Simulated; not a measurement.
Input file:

```yaml
crystal:
  periodic: [false, false, false]
  atoms:
    - {symbol: Al, position_ang: [0.000000, -0.091993, 0.537955]}
    - {symbol: Li, position_ang: [0.000000, 0.196213, -2.363957]}
    - {symbol: H, position_ang: [0.000000, 1.111361, 1.878458]}
basis:
  gaussian: {orbitals: cc-pVDZ}
magnetization: {spin_polarized: false, initial_magnetization: 1}
correlation: {method: fci, electrons: outside_noble_gas}
```

```sh
$ dft run in.yaml --threads 1 --pin off --events-out ev --progress --plain --max-ram 2393MiB
```

Output:

```
669 factors; integrals over basis functions are off by at most 2.0e-7 eV
mean field evaluation 1: about -6799.3471 eV, gradient 6.3e0 eV
mean field evaluation 2: about -6799.3607 eV, gradient 6.3e0 eV
mean field evaluation 4: about -6799.7996 eV, gradient 5.8e-1 eV
mean field evaluation 8: about -6799.8110 eV, gradient 2.2e-1 eV
mean field evaluation 16: about -6799.8203 eV, gradient 5.0e-6 eV
mean field evaluation 32: about -6799.6858 eV, gradient 3.5e0 eV
mean field evaluation 64: about -6799.7024 eV, gradient 8.7e-1 eV
mean field evaluation 96: about -6798.3141 eV, gradient 6.7e0 eV
mean field -6799.82025693 eV, -249.8887853585 hartree, gradient 5.0e-6 eV, S^2 0.750000; 10 other end points of the search recorded, 0 dependent functions left out
mean field evaluation 128: about -6799.8174 eV, gradient 9.2e-1 eV
mean field evaluation 160: about -6799.6279 eV, gradient 9.5e-1 eV
determinant -6799.82025693 eV, -249.8887853585 hartree, with singles and doubles -6802.12947668 eV, -249.9736476190 hartree
determinant -6799.25993609 eV, -249.8681939475 hartree, with singles and doubles -6801.59382906 eV, -249.9539629320 hartree
determinant -6799.82025693 eV, -249.8887853585 hartree, with singles and doubles -6802.12073403 eV, -249.9733263326 hartree
determinant -6799.25993609 eV, -249.8681939475 hartree, with singles and doubles -6801.58327330 eV, -249.9535750151 hartree
6 core orbitals not correlated: weight in the atoms' cores, before any rotation towards them, 1.000 or more for the frozen orbitals, at most 0.000 for the correlated occupied ones
reference -6799.82025693 eV, -249.8887853585 hartree; 3, 2 occupied and 28, 29 virtual orbitals, 669 factors
state -6802.20485638 eV, -249.9764177720 hartree
Total energy: -6802.20485638 eV, -249.9764177720 hartree
```

Natural occupations: 1.9423 1.8780 0.9785 0.0475 0.0445 0.0340 0.0157 0.0127 0.0108 0.0084 0.0074 0.0067 0.0044 0.0020 0.0013 0.0012 0.0011 0.0009 0.0009 0.0006 0.0003 0.0002 0.0002 0.0001.

Ran on 1 thread of Intel Xeon, shared host: 10 s wall, 0.24 GiB peak host memory.
